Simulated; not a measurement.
System: fcc Ag. Method: PBE (plane waves, PAW).

A relaxed, unreconstructed slab of the (110) face has 12 atoms, two equal faces of 12.162 Å² each and an energy of -91085.3219 eV. A bulk cell of 2 atoms with the same orientation and in-plane k mesh has -15181.1117 eV. Energies are extrapolated to zero smearing.

Settings: plane-wave cutoff 500 eV, 14×18×1 k mesh (along the axes of the cell as run), Fermi–Dirac smearing 0.1 eV, scalar-relativistic PAW data made under PBE.

Worked out: γ = (E_slab − N E_bulk per atom)/2A = [-91085.3219 − 12 × (-15181.1117/2)]/(2 × 12.162) = 0.0554 eV/Å². With 16.022 J/m² per eV/Å² this is 0.89 J/m², or 0.67 eV per surface cell and face.
